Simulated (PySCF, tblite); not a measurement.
# N2H4: fragmentation of the cation

Aim: compute the fragmentation of the cation of N2H4 (`NN`).

Programs: tblite 0.8.0 and PySCF 2.14.0, with routines of our own; each step states its level. All values are computed. Atoms count from 0.

## 1. The system as given

6 atoms, charge 0, multiplicity 1; geometry from: start built from the parent or by distance geometry.

## 2. Optimising the geometry with GFN2-xTB

The job: settings as JSON, then the geometry in Å.

```
{"job": {"kind": "relax", "xc": "GFN2-xTB", "basis": "xTB"}, "charge": 0, "multiplicity": 1}
N     -0.681500    -0.097600     0.322600
N      0.674800     0.068300     0.303300
H     -1.092300     0.796300    -0.025600
H     -1.014900    -0.847700    -0.315000
H      1.169900    -0.786200    -0.033800
H      0.950300     0.870800    -0.294700
```

The run is started by

```console
$ OMP_NUM_THREADS=1 python redox_run.py task.json out
```

This one command runs all jobs of the session in turn.

What it wrote:

```text
step      E/eV     max force
  0    -212.33731    3.496
  1    -212.48056    0.725
  2    -212.49207    0.383
  3    -212.50122    0.318
  4    -212.51170    0.400
  5    -212.51894    0.329
  6    -212.52406    0.255
  7    -212.52988    0.299
  8    -212.54152    0.445
  9    -212.55874    0.608
 10    -212.57179    0.521
 11    -212.59693    0.485
 12    -212.61648    0.551
 13    -212.63978    0.858
 14    -212.65812    0.690
 15    -212.67731    0.561
 16    -212.69779    0.553
 17    -212.70980    0.378
 18    -212.71697    0.233
 19    -212.71866    0.229
 20    -212.71977    0.165
 21    -212.72075    0.085
 22    -212.72146    0.065
 23    -212.72178    0.054
 24    -212.72204    0.056
 25    -212.72226    0.045
 26    -212.72235    0.018
 27    -212.72237    0.010
 28    -212.72238    0.007
```

Step by step:

| step | energy from step 0 (eV) | largest force (eV/Å) |
| --- | --- | --- |
| 0 | 0.0000 | 3.4955 |
| 1 | -0.1432 | 0.7250 |
| 2 | -0.1548 | 0.3830 |
| 3 | -0.1639 | 0.3178 |
| 4 | -0.1744 | 0.3997 |
| 5 | -0.1816 | 0.3287 |
| 6 | -0.1867 | 0.2545 |
| 7 | -0.1926 | 0.2988 |
| 8 | -0.2042 | 0.4448 |
| 9 | -0.2214 | 0.6081 |
| 10 | -0.2345 | 0.5212 |
| 11 | -0.2596 | 0.4851 |
| 12 | -0.2792 | 0.5512 |
| 13 | -0.3025 | 0.8577 |
| 14 | -0.3208 | 0.6902 |
| 15 | -0.3400 | 0.5614 |
| 16 | -0.3605 | 0.5527 |
| 17 | -0.3725 | 0.3782 |
| 18 | -0.3797 | 0.2330 |
| 19 | -0.3813 | 0.2286 |
| 20 | -0.3825 | 0.1655 |
| 21 | -0.3834 | 0.0847 |
| 22 | -0.3842 | 0.0652 |
| 23 | -0.3845 | 0.0543 |
| 24 | -0.3847 | 0.0565 |
| 25 | -0.3850 | 0.0453 |
| 26 | -0.3850 | 0.0183 |
| 27 | -0.3851 | 0.0097 |
| 28 | -0.3851 | 0.0066 |

Close pairs (by a distance rule), those that changed most:

```csv
bond,before (Å),after (Å),change (Å)
N0–N1,1.367,1.425,+0.059
N1–H4,1.044,1.016,-0.028
N0–H2,1.044,1.016,-0.028
N0–H3,1.039,1.022,-0.018
N1–H5,1.038,1.022,-0.016
```

The final coordinates are the input of the step that follows.

## 3. Infrared spectrum with GFN2-xTB

The job: settings as JSON, then the geometry in Å.

```
{"job": {"kind": "ir", "xc": "GFN2-xTB", "basis": "xTB"}, "charge": 0, "multiplicity": 1}
N     -0.691215    -0.183292     0.219755
N      0.688077     0.175741     0.241768
H     -1.232672     0.656477     0.403105
H     -0.989831    -0.565888    -0.679376
H      1.224808    -0.670721     0.407006
H      1.007078     0.591663    -0.635407
```

What it wrote:

```text
mode    cm-1     km/mol
  1     356.0     45.78
  2     911.5    104.80
  3     994.6    136.18
  4    1144.7      2.36
  5    1205.7     19.43
  6    1263.0     13.76
  7    1551.7     14.36
  8    1571.0     18.22
  9    3253.2     64.87
 10    3268.9     14.95
 11    3375.1      4.92
 12    3382.5      9.54
ZPE 133.252  H(298)-E 144.485  G(298)-E 75.436 kJ/mol  S 231.59 J/(mol K)
```

Which atoms move in the most intense modes:

```csv
cm⁻¹,km/mol,atoms
356,45.8,"H4 26 %, H2 26 %, H3 22 %, H5 22 %"
912,104.8,"N1 21 %, N0 21 %, H5 20 %, H3 19 %"
995,136.2,"H2 35 %, H4 35 %"
1206,19.4,"H3 25 %, H5 24 %, H2 15 %, H4 15 %"
1552,14.4,"H5 29 %, H3 27 %, H4 19 %, H2 17 %"
1571,18.2,"H2 30 %, H4 28 %, H3 19 %, H5 18 %"
3253,64.9,"H5 51 %, H3 43 %"
3269,14.9,"H3 50 %, H5 42 %"
```

## 4. Relaxing the molecule at PBE0-D3(BJ)/def2-SVP

The job, as its differences from that of step 3:

```diff
@@ -1,2 +1,2 @@
-{"job": {"kind": "ir", "xc": "GFN2-xTB", "basis": "xTB"}, "charge": 0, "multiplicity": 1}
+{"job": {"xc": "PBE0", "basis": "def2-SVP", "d3": "d3bj", "grid": 1, "kind": "geom"}, "charge": 0, "multiplicity": 1}
 N     -0.691215    -0.183292     0.219755
```

What it wrote:

```text
step   0  E = -111.65064568  max force = 0.014042
step   1  E = -111.64862004  max force = 0.022534
step   2  E = -111.65018238  max force = 0.010280
step   3  E = -111.65100629  max force = 0.004075
step   4  E = -111.65116637  max force = 0.001577
step   5  E = -111.65122208  max force = 0.001284
step   6  E = -111.65123724  max force = 0.000598
step   7  E = -111.65124050  max force = 0.000201
optimisation converged
```

Run time: 3.7 s. Hardware: 1 thread of Arm Neoverse V1, shared host.

Step by step: (the energy doesn't fall at every step)

```csv
step,energy from step 0 (eV),largest force component (eV/Å)
0,0.0000,0.7221
1,0.0551,1.1587
2,0.0126,0.5286
3,-0.0098,0.2095
4,-0.0142,0.0811
5,-0.0157,0.0660
6,-0.0161,0.0308
7,-0.0162,0.0103
```

Distances of close pairs at the start and the end, largest changes first:

| bond | before (Å) | after (Å) | change (Å) |
| --- | --- | --- | --- |
| N0–N1 | 1.425 | 1.402 | -0.023 |
| N1–H4 | 1.016 | 1.017 | +0.001 |
| N0–H2 | 1.016 | 1.017 | +0.001 |
| N1–H5 | 1.022 | 1.021 | -0.001 |
| N0–H3 | 1.022 | 1.021 | -0.001 |

The next job starts from the end point, and lists it.

```
                         at the end point                  value
  point group (found at 0.08 Å tolerance)                     C2
rotational constants (GHz, main isotopes)  146.1, 24.996, 24.950
                        dipole moment (D)                   2.02
```

## 5. Harmonic vibrations (N₂H₄): PBE0-D3(BJ)/def2-SVP

The job: settings as JSON, then the geometry in Å.

```
{"job": {"xc": "PBE0", "basis": "def2-SVP", "d3": "d3bj", "grid": 2, "kind": "hessian"}, "charge": 0, "multiplicity": 1}
N      0.541370    -0.427655     0.247175
N     -0.539531     0.462981     0.177760
H      0.203706    -1.334289     0.560684
H      1.010997    -0.568330    -0.648480
H     -0.202234     1.407059     0.348773
H     -1.008263     0.464329    -0.729341
```

What it wrote:

```text
coarse grid: 4608 points
cycle   1  E = -111.6223302730  dE =  8.033e-02  |g| = 3.181e-01  |ddm| = 2.219e+00
cycle   2  E = -111.6225420141  dE = -2.117e-04  |g| = 3.263e-01  |ddm| = 5.315e-01
cycle   3  E = -111.6455902590  dE = -2.305e-02  |g| = 3.892e-02  |ddm| = 2.720e-01
cycle   4  E = -111.6458917216  dE = -3.015e-04  |g| = 3.499e-03  |ddm| = 3.340e-02
cycle   5  E = -111.6458943985  dE = -2.677e-06  |g| = 5.156e-04  |ddm| = 3.832e-03
final grid: 43472 points
cycle   6  E = -111.6512414216  dE = -8.079e-06  |g| = 6.303e-03  |ddm| = 1.125e-02
cycle   7  E = -111.6512377553  dE =  3.666e-06  |g| = 7.575e-03  |ddm| = 1.065e-02
cycle   8  E = -111.6512502278  dE = -1.247e-05  |g| = 1.608e-04  |ddm| = 5.775e-03
cycle   9  E = -111.6512502328  dE = -5.039e-09  |g| = 1.938e-05  |ddm| = 1.555e-04
cycle  10  E = -111.6512502329  dE = -1.194e-10  |g| = 6.222e-06  |ddm| = 3.626e-05
cycle  11  E = -111.6512502329  dE = -7.134e-12  |g| = 2.298e-06  |ddm| = 5.605e-06
converged SCF energy = -111.6512502329

mode    cm-1
  1     484.7
  2     785.8
  3     943.7
  4    1178.7
  5    1305.4
  6    1336.2
  7    1668.8
  8    1681.6
  9    3482.5
 10    3489.3
 11    3595.6
 12    3600.9
ZPE 140.880  H(298)-E 151.866  G(298)-E 83.352 kJ/mol  S 229.80 J/(mol K)
```

Run time: 8.5 s. Hardware: 1 thread of Arm Neoverse V1, shared host; peak memory 0.63 GiB.

Zero-point energy 140.88 kJ/mol (xTB gave 133.25).

## 6. Optimising the geometry with GFN2-xTB

This step treats N2H4+ (doublet), labelled `N[NH2+]` (the label fixes atoms and charge, not where charge and spin sit).

The job: settings as JSON, then the geometry in Å.

```
{"job": {"kind": "relax", "xc": "GFN2-xTB", "basis": "xTB"}, "charge": 1, "multiplicity": 2}
N      0.557600    -0.433800     0.241900
N     -0.550300     0.471600     0.154700
H      0.221200    -1.341900     0.563900
H      1.008500    -0.553700    -0.669100
H     -0.205500     1.403200     0.360100
H     -1.019300     0.462600    -0.738100
```

What it wrote:

```text
step      E/eV     max force
  0    -198.20870    3.314
  1    -198.39958    1.170
  2    -198.45036    0.927
  3    -198.56528    0.903
  4    -198.76790    1.378
  5    -198.83712    1.942
  6    -198.95593    1.073
  7    -199.13822    1.551
  8    -199.47762    1.188
  9    -199.61456    1.461
 10    -199.64382    1.170
 11    -199.66799    0.836
 12    -199.68053    0.453
 13    -199.70585    0.590
 14    -199.73699    1.010
 15    -199.75655    0.731
 16    -199.76946    0.358
 17    -199.77728    0.279
 18    -199.78293    0.302
 19    -199.78453    0.126
 20    -199.78474    0.027
 21    -199.78479    0.036
 22    -199.78482    0.025
 23    -199.78484    0.012
 24    -199.78484    0.007
```

The steps of the relaxation:

```csv
step,energy from step 0 (eV),largest force (eV/Å)
0,0.0000,3.3139
1,-0.1909,1.1703
2,-0.2417,0.9267
3,-0.3566,0.9034
4,-0.5592,1.3784
5,-0.6284,1.9424
6,-0.7472,1.0733
7,-0.9295,1.5509
8,-1.2689,1.1878
9,-1.4059,1.4614
10,-1.4351,1.1699
11,-1.4593,0.8362
12,-1.4718,0.4533
13,-1.4972,0.5896
14,-1.5283,1.0096
15,-1.5479,0.7311
16,-1.5608,0.3581
17,-1.5686,0.2789
18,-1.5742,0.3021
19,-1.5758,0.1265
20,-1.5760,0.0268
21,-1.5761,0.0356
22,-1.5761,0.0250
23,-1.5761,0.0116
24,-1.5761,0.0069
```

Close pairs (by a distance rule), those that changed most:

| bond | before (Å) | after (Å) | change (Å) |
| --- | --- | --- | --- |
| N0–N1 | 1.433 | 1.316 | -0.118 |
| N0–H3 | 1.024 | 1.016 | -0.008 |
| N1–H5 | 1.009 | 1.016 | +0.007 |
| N0–H2 | 1.021 | 1.015 | -0.005 |
| N1–H4 | 1.014 | 1.015 | +0.001 |

The end geometry stands in the next job.

## 7. Infrared spectrum with GFN2-xTB

The job: settings as JSON, then the geometry in Å.

```
{"job": {"kind": "ir", "xc": "GFN2-xTB", "basis": "xTB"}, "charge": 1, "multiplicity": 2}
N      0.383610    -0.533024     0.024370
N     -0.379618     0.535719    -0.053046
H      0.727617    -0.841071     0.928749
H      0.715703    -0.976567    -0.826645
H     -0.713106     0.978273     0.797840
H     -0.721916     0.844745    -0.957846
```

What it wrote:

```text
mode    cm-1     km/mol
  1     162.8      0.00
  2     490.5    641.04
  3     494.4      4.79
  4     914.8     45.99
  5    1185.0      0.00
  6    1334.6    141.92
  7    1362.2      0.00
  8    1489.3      0.00
  9    3334.7    185.53
 10    3347.4      0.03
 11    3378.2      0.03
 12    3404.8    287.63
ZPE 125.002  H(298)-E 137.998  G(298)-E 64.363 kJ/mol  S 246.97 J/(mol K)
```

The strongest bands and the atoms that carry them (share of the mass-weighted mode):

```csv
cm⁻¹,km/mol,atoms
490,641.0,"H3 25 %, H4 25 %, H2 19 %, H5 19 %"
494,4.8,"H5 28 %, H2 28 %, H3 22 %, H4 22 %"
915,46.0,"H4 24 %, H2 24 %, H3 24 %, H5 24 %"
1335,141.9,"H5 23 %, H3 23 %, H4 23 %, H2 23 %"
3335,185.5,"H5 25 %, H3 24 %, H4 24 %, H2 23 %"
3405,287.6,"H4 23 %, H2 23 %, H3 22 %, H5 22 %"
```

## 8. Geometry optimisation at PBE0-D3(BJ)/def2-SVP

This step treats N2H4+ (doublet), labelled `N[NH2+]` (the label fixes atoms and charge, not where charge and spin sit).

The job, as its differences from that of step 7:

```diff
@@ -1,2 +1,2 @@
-{"job": {"kind": "ir", "xc": "GFN2-xTB", "basis": "xTB"}, "charge": 1, "multiplicity": 2}
+{"job": {"xc": "PBE0", "basis": "def2-SVP", "d3": "d3bj", "grid": 1, "kind": "geom"}, "charge": 1, "multiplicity": 2}
 N      0.383610    -0.533024     0.024370
```

What it wrote:

```text
step   0  E = -111.37728679  max force = 0.018108
step   1  E = -111.37762999  max force = 0.001814
step   2  E = -111.37764514  max force = 0.001002
step   3  E = -111.37768456  max force = 0.000204
step   4  E = -111.37768492  max force = 0.000160
optimisation converged
```

Run time: 3.1 s. Hardware: 1 thread of Arm Neoverse V1, shared host.

The steps of the relaxation:

```
step  energy from step 0 (eV)  largest force component (eV/Å)
   0                   0.0000                          0.9312
   1                  -0.0093                          0.0933
   2                  -0.0098                          0.0515
   3                  -0.0108                          0.0105
   4                  -0.0108                          0.0082
```

Close pairs (by a distance rule), those that changed most:

```
 bond  before (Å)  after (Å)  change (Å)
N0–N1       1.316      1.299      -0.016
N1–H4       1.015      1.020      +0.005
N0–H2       1.015      1.020      +0.005
N0–H3       1.016      1.020      +0.004
N1–H5       1.016      1.020      +0.004
```

The end geometry stands in the next job.

```
                         at the end point                  value
  point group (found at 0.08 Å tolerance)                    D2h
rotational constants (GHz, main isotopes)  159.7, 29.375, 24.824
                                     ⟨S²⟩                  0.754
```

## 9. Harmonic vibrations (N₂H₄+ (doublet), N[NH2+]): PBE0-D3(BJ)/def2-SVP

The job: settings as JSON, then the geometry in Å.

```
{"job": {"xc": "PBE0", "basis": "def2-SVP", "d3": "d3bj", "grid": 2, "kind": "hessian"}, "charge": 1, "multiplicity": 2}
N      0.543540    -0.356922     0.011518
N     -0.539350     0.359533    -0.040397
H      0.944236    -0.600728     0.917236
H      0.937090    -0.740253    -0.847844
H     -0.933162     0.742642     0.818966
H     -0.939988     0.603772    -0.946043
```

What it wrote:

```text
coarse grid: 4608 points
cycle   1  E = -111.3611308825  dE =  4.764e-01  |g| = 1.386e-01  |ddm| = 1.610e+00
cycle   2  E = -111.3684134017  dE = -7.283e-03  |g| = 1.005e-01  |ddm| = 2.167e-01
cycle   3  E = -111.3725564039  dE = -4.143e-03  |g| = 2.152e-02  |ddm| = 8.153e-02
cycle   4  E = -111.3727845467  dE = -2.281e-04  |g| = 2.497e-03  |ddm| = 1.918e-02
cycle   5  E = -111.3727911941  dE = -6.647e-06  |g| = 7.442e-04  |ddm| = 3.816e-03
final grid: 43472 points
cycle   6  E = -111.3776862217  dE = -1.190e-05  |g| = 3.456e-03  |ddm| = 6.765e-03
cycle   7  E = -111.3776863974  dE = -1.757e-07  |g| = 3.490e-03  |ddm| = 5.054e-03
cycle   8  E = -111.3776916707  dE = -5.273e-06  |g| = 1.174e-04  |ddm| = 2.433e-03
cycle   9  E = -111.3776916837  dE = -1.301e-08  |g| = 4.456e-05  |ddm| = 1.504e-04
cycle  10  E = -111.3776916858  dE = -2.112e-09  |g| = 1.021e-05  |ddm| = 7.381e-05
cycle  11  E = -111.3776916858  dE = -2.237e-11  |g| = 1.143e-05  |ddm| = 1.553e-05
cycle  12  E = -111.3776916859  dE = -5.429e-11  |g| = 4.022e-07  |ddm| = 7.428e-06
converged SCF energy = -111.3776916859

mode    cm-1
  1     174.2
  2     490.4
  3     577.9
  4    1025.3
  5    1385.8
  6    1481.9
  7    1588.1
  8    1698.7
  9    3529.1
 10    3553.7
 11    3668.6
 12    3684.1
ZPE 136.720  H(298)-E 149.414  G(298)-E 78.034 kJ/mol  S 239.41 J/(mol K)
```


Zero-point energy 136.72 kJ/mol (xTB gave 125.00).

## 10. Single point (N₂H₄): M06-2X/def2-TZVP

Geometry: PBE0-D3(BJ)/def2-SVP.

The job: settings as JSON, then the geometry in Å.

```
{"job": {"kind": "sp", "xc": "M06-2X", "basis": "def2-TZVP", "grid": 3}, "charge": 0, "multiplicity": 1}
N      0.541370    -0.427655     0.247175
N     -0.539531     0.462981     0.177760
H      0.203706    -1.334289     0.560684
H      1.010997    -0.568330    -0.648480
H     -0.202234     1.407059     0.348773
H     -1.008263     0.464329    -0.729341
```

What it wrote:

```text
coarse grid: 20128 points
cycle   1  E = -111.8416015235  dE =  9.987e-02  |g| = 2.729e-01  |ddm| = 1.561e+00
cycle   2  E = -111.8517504977  dE = -1.015e-02  |g| = 1.904e-01  |ddm| = 4.008e-01
cycle   3  E = -111.8586863795  dE = -6.936e-03  |g| = 4.696e-02  |ddm| = 1.472e-01
cycle   4  E = -111.8591087508  dE = -4.224e-04  |g| = 6.119e-03  |ddm| = 2.881e-02
cycle   5  E = -111.8591191148  dE = -1.036e-05  |g| = 1.141e-03  |ddm| = 6.954e-03
cycle   6  E = -111.8591195929  dE = -4.781e-07  |g| = 2.215e-04  |ddm| = 1.656e-03
final grid: 67040 points
cycle   7  E = -111.8593217904  dE = -2.395e-06  |g| = 7.876e-04  |ddm| = 5.069e-03
cycle   8  E = -111.8593218325  dE = -4.214e-08  |g| = 7.320e-04  |ddm| = 1.183e-03
cycle   9  E = -111.8593219365  dE = -1.039e-07  |g| = 6.808e-05  |ddm| = 4.110e-04
cycle  10  E = -111.8593219381  dE = -1.586e-09  |g| = 1.877e-05  |ddm| = 1.321e-04
converged SCF energy = -111.8593219381
```

It took 2.2 s on 1 thread of Arm Neoverse V1, shared host.

## 11. Single point (N₂H₄+ (doublet)): M06-2X/def2-TZVP

Geometry: PBE0-D3(BJ)/def2-SVP, that of another charge or spin state.

The job, as its differences from that of step 10:

```diff
@@ -1,2 +1,2 @@
-{"job": {"kind": "sp", "xc": "M06-2X", "basis": "def2-TZVP", "grid": 3}, "charge": 0, "multiplicity": 1}
+{"job": {"kind": "sp", "xc": "M06-2X", "basis": "def2-TZVP", "grid": 3}, "charge": 1, "multiplicity": 2}
 N      0.541370    -0.427655     0.247175
```

What it wrote:

```text
final grid: 67040 points
cycle   1  E = -111.4862897698  dE = -1.983e-09  |g| = 3.307e-05  |ddm| = 5.311e-05
converged SCF energy = -111.4862897698
```

It took 11 s on 1 thread of Arm Neoverse V1, shared host.

## 12. Single point (N₂H₄): M06-2X/def2-TZVP

Geometry: PBE0-D3(BJ)/def2-SVP, that of another charge or spin state.

The job: settings as JSON, then the geometry in Å.

```
{"job": {"kind": "sp", "xc": "M06-2X", "basis": "def2-TZVP", "grid": 3}, "charge": 0, "multiplicity": 1}
N      0.543540    -0.356922     0.011518
N     -0.539350     0.359533    -0.040397
H      0.944236    -0.600728     0.917236
H      0.937090    -0.740253    -0.847844
H     -0.933162     0.742642     0.818966
H     -0.939988     0.603772    -0.946043
```

What it wrote:

```text
coarse grid: 20128 points
cycle   1  E = -111.7831526303  dE =  3.116e-01  |g| = 2.924e-01  |ddm| = 1.751e+00
cycle   2  E = -111.7876554103  dE = -4.503e-03  |g| = 2.746e-01  |ddm| = 4.612e-01
cycle   3  E = -111.8025693214  dE = -1.491e-02  |g| = 2.980e-02  |ddm| = 2.046e-01
cycle   4  E = -111.8027345322  dE = -1.652e-04  |g| = 2.517e-03  |ddm| = 2.431e-02
cycle   5  E = -111.8027361729  dE = -1.641e-06  |g| = 5.599e-04  |ddm| = 3.554e-03
final grid: 67040 points
cycle   6  E = -111.8029140757  dE = -1.791e-06  |g| = 6.766e-04  |ddm| = 4.300e-03
cycle   7  E = -111.8029141186  dE = -4.286e-08  |g| = 6.368e-04  |ddm| = 1.216e-03
cycle   8  E = -111.8029141952  dE = -7.655e-08  |g| = 6.942e-05  |ddm| = 4.186e-04
cycle   9  E = -111.8029141970  dE = -1.845e-09  |g| = 2.014e-05  |ddm| = 1.602e-04
converged SCF energy = -111.8029141970
```

It took 2 s on 1 thread of Arm Neoverse V1, shared host.

(Part 1 of 4 ends here.)
